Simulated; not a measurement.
# Volume per atom (Å³) in related cells

A. Rb (bcc, Im-3m)
B. Cs (bcc, Im-3m)

Plane-wave PAW calculations with the program, its default PAW set. Each column's cells are at rest at that level. Cells are local rest points, mostly with their start's symmetry.

```
system     PBE  r2SCAN (own geometry)
------  ------  ---------------------
A        92.60                  94.85
B       116.57                 122.87
```

With PBE the value of B exceeds that of A by 23.97 Å³. With r2SCAN (own geometry) the value of B exceeds that of A by 28.02 Å³.
